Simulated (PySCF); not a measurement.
**NH3: NMR shifts at several levels of theory**

Aim: compute the NMR shifts of NH3 (`N`) at several levels, and see how far they spread and what each costs.

Programs: PySCF 2.14.0, with density-fitted response routines of our own. Each step states its level of theory. These are calculated values for one molecule in the gas phase, unless marked as measured. Atoms are numbered from 0 throughout.

**1. The molecule as given**

4 atoms, charge 0, multiplicity 1; geometry from: GFN2-xTB.

Bonds of the start (Å): N0–H1 1.01, N0–H2 1.01, N0–H3 1.01.

**2. Nuclear shieldings: mPW1PW91/cc-pVTZ**

The job: settings as JSON, then the geometry in Å.

```
{"job": {"kind": "nmr", "xc": "mPW1PW91", "basis": "cc-pVTZ", "pop": false}, "charge": 0, "multiplicity": 1}
N      0.005567     0.002694     0.269341
H      0.924501    -0.196064    -0.106804
H     -0.630350    -0.700539    -0.086466
H     -0.289484     0.898682    -0.098925
```

Level: GIAO mPW1PW91/cc-pVTZ NMR shielding, non-relativistic, gas phase.

Command:

```bash
$ OMP_NUM_THREADS=1 python probes_run.py task.json out
```

One launch serves the whole session: the jobs run in the order shown.

Standard output:

```text
coarse grid: 2928 points
cycle   1  E = -56.5365459407  dE = -8.889e-02  |g| = 3.852e-01  |ddm| = 3.533e+00
cycle   2  E = -56.5174129192  dE =  1.913e-02  |g| = 5.012e-01  |ddm| = 1.100e+00
cycle   3  E = -56.5688512074  dE = -5.144e-02  |g| = 1.550e-02  |ddm| = 6.382e-01
cycle   4  E = -56.5688952372  dE = -4.403e-05  |g| = 3.291e-03  |ddm| = 2.099e-02
cycle   5  E = -56.5688972808  dE = -2.044e-06  |g| = 2.401e-04  |ddm| = 4.373e-03
final grid: 27112 points
cycle   6  E = -56.5661820186  dE = -1.368e-05  |g| = 4.534e-03  |ddm| = 2.775e-02
cycle   7  E = -56.5661794204  dE =  2.598e-06  |g| = 5.841e-03  |ddm| = 1.346e-02
cycle   8  E = -56.5661859869  dE = -6.567e-06  |g| = 1.131e-04  |ddm| = 7.519e-03
cycle   9  E = -56.5661859897  dE = -2.737e-09  |g| = 2.785e-05  |ddm| = 1.744e-04
cycle  10  E = -56.5661859899  dE = -2.024e-10  |g| = 2.586e-06  |ddm| = 4.260e-05
converged SCF energy = -56.5661859899

GIAO shielding tensors (ppm)
atom      isotropic    diamagn.    paramagn.     s11        s22        s33       span
  0 N      267.523     309.459     -41.936    231.472    285.540    285.557     54.086
  1 H       31.878      30.821       1.057     26.171     27.016     42.446     16.275
  2 H       31.874      30.819       1.055     26.169     27.013     42.442     16.273
  3 H       31.875      30.819       1.056     26.170     27.013     42.443     16.273
```

Wall time 0.9 s (1 thread, shared host).

Shifts follow as δ = σ(reference) − σ, with reference shieldings (ppm) from runs at the same level and on the same kind of geometry: 1H TMS 31.80, 15N NH3 267.5. The references are single molecules in the gas phase, so shifts against H2O, NH3, PH3, H3PO4 or CFCl3 are not on the usual liquid scales and can be off by tens of ppm. This molecule is itself the reference for 15N, where its shift is zero by definition. Atoms listed in one row are averaged.

```csv
atoms,environment,σ (ppm),δ (ppm)
"H1, H2, H3",hydrogen on a nitrogen,31.88,-0.08
N0,nitrogen bonded to 3 H,267.5,0.0
```

**3. Nuclear shieldings: WP04/cc-pVTZ**

The job: settings as JSON, then the geometry in Å.

```
{"job": {"kind": "nmr", "xc": "WP04", "basis": "cc-pVTZ", "pop": false}, "charge": 0, "multiplicity": 1}
N      0.005567     0.002694     0.269341
H      0.924501    -0.196064    -0.106804
H     -0.630350    -0.700539    -0.086466
H     -0.289484     0.898682    -0.098925
```

Level: GIAO WP04/cc-pVTZ NMR shielding, non-relativistic, gas phase.

Standard output:

```text
coarse grid: 2928 points
cycle   1  E = -57.8688253314  dE = -5.053e-02  |g| = 6.225e-01  |ddm| = 4.133e+00
cycle   2  E = -57.7757779593  dE =  9.305e-02  |g| = 8.956e-01  |ddm| = 2.017e+00
cycle   3  E = -57.9471121137  dE = -1.713e-01  |g| = 2.059e-02  |ddm| = 1.223e+00
cycle   4  E = -57.9472093551  dE = -9.724e-05  |g| = 4.370e-03  |ddm| = 3.474e-02
cycle   5  E = -57.9472129090  dE = -3.554e-06  |g| = 6.506e-04  |ddm| = 5.421e-03
final grid: 27112 points
cycle   6  E = -57.9444949549  dE = -2.245e-05  |g| = 5.887e-03  |ddm| = 3.131e-02
cycle   7  E = -57.9444874490  dE =  7.506e-06  |g| = 8.561e-03  |ddm| = 1.970e-02
cycle   8  E = -57.9445015571  dE = -1.411e-05  |g| = 1.943e-04  |ddm| = 1.171e-02
cycle   9  E = -57.9445015644  dE = -7.267e-09  |g| = 4.435e-05  |ddm| = 2.850e-04
cycle  10  E = -57.9445015648  dE = -4.211e-10  |g| = 2.278e-06  |ddm| = 5.850e-05
converged SCF energy = -57.9445015648

GIAO shielding tensors (ppm)
atom      isotropic    diamagn.    paramagn.     s11        s22        s33       span
  0 N      253.597     312.963     -59.366    219.659    270.557    270.575     50.916
  1 H       31.974      31.078       0.897     26.503     27.705     41.715     15.211
  2 H       31.971      31.076       0.895     26.502     27.701     41.710     15.209
  3 H       31.972      31.076       0.896     26.502     27.701     41.712     15.209
```

Wall time 0.7 s (1 thread, shared host).

In short: δ N0 0.0, H1 0.15 ppm (means over like atoms).

**4. Shielding tensors: B97-2/cc-pVTZ**

The job: settings as JSON, then the geometry in Å.

```
{"job": {"kind": "nmr", "xc": "B97-2", "basis": "cc-pVTZ", "pop": false}, "charge": 0, "multiplicity": 1}
N      0.005567     0.002694     0.269341
H      0.924501    -0.196064    -0.106804
H     -0.630350    -0.700539    -0.086466
H     -0.289484     0.898682    -0.098925
```

With the program's defaults for keys left out, this is: GIAO B97-2/cc-pVTZ NMR shielding, non-relativistic, gas phase.

Standard output:

```text
coarse grid: 2928 points
cycle   1  E = -56.5314544822  dE = -8.652e-02  |g| = 3.899e-01  |ddm| = 3.555e+00
cycle   2  E = -56.5082637762  dE =  2.319e-02  |g| = 5.226e-01  |ddm| = 1.143e+00
cycle   3  E = -56.5648783554  dE = -5.661e-02  |g| = 1.519e-02  |ddm| = 6.652e-01
cycle   4  E = -56.5649207454  dE = -4.239e-05  |g| = 3.537e-03  |ddm| = 2.186e-02
cycle   5  E = -56.5649230986  dE = -2.353e-06  |g| = 2.854e-04  |ddm| = 4.615e-03
final grid: 27112 points
cycle   6  E = -56.5610829150  dE = -1.944e-05  |g| = 1.365e-03  |ddm| = 3.372e-02
cycle   7  E = -56.5610828771  dE =  3.789e-08  |g| = 1.447e-03  |ddm| = 3.773e-03
cycle   8  E = -56.5610832754  dE = -3.982e-07  |g| = 2.020e-04  |ddm| = 2.063e-03
cycle   9  E = -56.5610832836  dE = -8.179e-09  |g| = 3.375e-05  |ddm| = 3.019e-04
cycle  10  E = -56.5610832838  dE = -2.699e-10  |g| = 2.531e-06  |ddm| = 4.890e-05
converged SCF energy = -56.5610832838

GIAO shielding tensors (ppm)
atom      isotropic    diamagn.    paramagn.     s11        s22        s33       span
  0 N      266.655     310.649     -43.994    230.911    284.518    284.536     53.624
  1 H       31.938      30.876       1.061     26.263     27.145     42.405     16.142
  2 H       31.934      30.875       1.060     26.261     27.141     42.401     16.139
  3 H       31.935      30.874       1.061     26.262     27.142     42.402     16.140
```

Run time: 0.7 s. Hardware: 1 thread, shared host.

This run: δ N0 0.0, H1 -0.07 ppm (means over like atoms).

**5. NMR shieldings: BHandHLYP/cc-pVTZ**

The job: settings as JSON, then the geometry in Å.

```
{"job": {"kind": "nmr", "xc": "BHandHLYP", "basis": "cc-pVTZ", "pop": false}, "charge": 0, "multiplicity": 1}
N      0.005567     0.002694     0.269341
H      0.924501    -0.196064    -0.106804
H     -0.630350    -0.700539    -0.086466
H     -0.289484     0.898682    -0.098925
```

With the program's defaults for keys left out, this is: GIAO BHandHLYP/cc-pVTZ NMR shielding, non-relativistic, gas phase.

Standard output:

```text
coarse grid: 2928 points
cycle   1  E = -56.5228516693  dE = -1.133e-01  |g| = 3.152e-01  |ddm| = 3.441e+00
cycle   2  E = -56.5267384598  dE = -3.887e-03  |g| = 3.024e-01  |ddm| = 7.657e-01
cycle   3  E = -56.5447500722  dE = -1.801e-02  |g| = 1.675e-02  |ddm| = 4.021e-01
cycle   4  E = -56.5448061521  dE = -5.608e-05  |g| = 3.005e-03  |ddm| = 2.089e-02
cycle   5  E = -56.5448085337  dE = -2.382e-06  |g| = 3.071e-04  |ddm| = 5.168e-03
final grid: 27112 points
cycle   6  E = -56.5438184037  dE = -6.203e-06  |g| = 2.369e-03  |ddm| = 1.268e-02
cycle   7  E = -56.5438184608  dE = -5.709e-08  |g| = 2.365e-03  |ddm| = 6.284e-03
cycle   8  E = -56.5438195193  dE = -1.059e-06  |g| = 6.951e-05  |ddm| = 3.091e-03
cycle   9  E = -56.5438195220  dE = -2.645e-09  |g| = 1.796e-05  |ddm| = 1.943e-04
cycle  10  E = -56.5438195221  dE = -1.891e-10  |g| = 4.318e-06  |ddm| = 5.110e-05
converged SCF energy = -56.5438195221

GIAO shielding tensors (ppm)
atom      isotropic    diamagn.    paramagn.     s11        s22        s33       span
  0 N      267.354     310.331     -42.977    231.986    285.029    285.048     53.061
  1 H       31.804      30.700       1.103     26.044     26.879     42.488     16.444
  2 H       31.800      30.698       1.102     26.042     26.875     42.483     16.441
  3 H       31.801      30.698       1.103     26.043     26.876     42.485     16.442
```

Wall time 0.7 s (1 thread, shared host).

In short: δ N0 0.0, H1 0.16 ppm (means over like atoms).

**6. NMR shieldings: CAM-B3LYP/cc-pVTZ**

The job: settings as JSON, then the geometry in Å.

```
{"job": {"kind": "nmr", "xc": "CAM-B3LYP", "basis": "cc-pVTZ", "pop": false}, "charge": 0, "multiplicity": 1}
N      0.005567     0.002694     0.269341
H      0.924501    -0.196064    -0.106804
H     -0.630350    -0.700539    -0.086466
H     -0.289484     0.898682    -0.098925
```

Method: GIAO CAM-B3LYP/cc-pVTZ NMR shielding, non-relativistic, gas phase.

Standard output:

```text
coarse grid: 2928 points
cycle   1  E = -56.5270303638  dE = -1.086e-01  |g| = 3.553e-01  |ddm| = 3.574e+00
cycle   2  E = -56.5266447954  dE =  3.856e-04  |g| = 3.817e-01  |ddm| = 9.240e-01
cycle   3  E = -56.5547147948  dE = -2.807e-02  |g| = 1.811e-02  |ddm| = 4.954e-01
cycle   4  E = -56.5547719044  dE = -5.711e-05  |g| = 3.455e-03  |ddm| = 2.093e-02
cycle   5  E = -56.5547746873  dE = -2.783e-06  |g| = 3.398e-04  |ddm| = 6.208e-03
final grid: 27112 points
cycle   6  E = -56.5536258891  dE = -1.085e-05  |g| = 3.226e-03  |ddm| = 1.784e-02
cycle   7  E = -56.5536255734  dE =  3.157e-07  |g| = 3.514e-03  |ddm| = 8.873e-03
cycle   8  E = -56.5536278452  dE = -2.272e-06  |g| = 7.575e-05  |ddm| = 4.575e-03
cycle   9  E = -56.5536278474  dE = -2.241e-09  |g| = 2.045e-05  |ddm| = 1.749e-04
cycle  10  E = -56.5536278476  dE = -1.920e-10  |g| = 4.396e-06  |ddm| = 4.672e-05
converged SCF energy = -56.5536278476

GIAO shielding tensors (ppm)
atom      isotropic    diamagn.    paramagn.     s11        s22        s33       span
  0 N      269.661     310.041     -40.380    232.348    288.309    288.327     55.979
  1 H       31.836      30.716       1.120     26.115     26.921     42.472     16.357
  2 H       31.832      30.713       1.119     26.113     26.917     42.467     16.354
  3 H       31.833      30.714       1.120     26.114     26.918     42.468     16.355
```

Wall time 0.8 s (1 thread, shared host).

In short: δ N0 0.0, H1 0.01 ppm (means over like atoms).

**7. Nuclear shieldings: wB97X-D/cc-pVTZ**

The job: settings as JSON, then the geometry in Å.

```
{"job": {"kind": "nmr", "xc": "wB97X-D", "basis": "cc-pVTZ", "pop": false}, "charge": 0, "multiplicity": 1}
N      0.005567     0.002694     0.269341
H      0.924501    -0.196064    -0.106804
H     -0.630350    -0.700539    -0.086466
H     -0.289484     0.898682    -0.098925
```

Method: GIAO wB97X-D/cc-pVTZ NMR shielding, non-relativistic, gas phase.

Standard output:

```text
coarse grid: 2928 points
cycle   1  E = -56.5376930935  dE = -1.207e-01  |g| = 3.421e-01  |ddm| = 3.482e+00
cycle   2  E = -56.5450538188  dE = -7.361e-03  |g| = 3.240e-01  |ddm| = 8.328e-01
cycle   3  E = -56.5647420795  dE = -1.969e-02  |g| = 1.819e-02  |ddm| = 4.106e-01
cycle   4  E = -56.5648086523  dE = -6.657e-05  |g| = 4.316e-03  |ddm| = 2.525e-02
cycle   5  E = -56.5648145286  dE = -5.876e-06  |g| = 4.746e-04  |ddm| = 1.080e-02
final grid: 27112 points
cycle   6  E = -56.5631815473  dE = -3.374e-05  |g| = 5.636e-03  |ddm| = 4.654e-02
cycle   7  E = -56.5631822696  dE = -7.223e-07  |g| = 5.510e-03  |ddm| = 1.507e-02
cycle   8  E = -56.5631877369  dE = -5.467e-06  |g| = 1.766e-04  |ddm| = 7.003e-03
cycle   9  E = -56.5631877668  dE = -2.984e-08  |g| = 5.416e-05  |ddm| = 7.656e-04
cycle  10  E = -56.5631877705  dE = -3.730e-09  |g| = 1.773e-05  |ddm| = 3.081e-04
cycle  11  E = -56.5631877708  dE = -3.207e-10  |g| = 1.921e-06  |ddm| = 1.131e-04
converged SCF energy = -56.5631877708

GIAO shielding tensors (ppm)
atom      isotropic    diamagn.    paramagn.     s11        s22        s33       span
  0 N      266.825     309.177     -42.352    231.471    284.497    284.507     53.037
  1 H       31.873      30.859       1.015     26.174     27.062     42.385     16.211
  2 H       31.871      30.859       1.012     26.172     27.059     42.381     16.209
  3 H       31.871      30.857       1.014     26.173     27.060     42.382     16.209
```

It took 0.8 s on 1 thread, shared host.

Key values: δ N0 0.0, H1 -0.01 ppm (means over like atoms).

(Continued in part 2 of 2.)
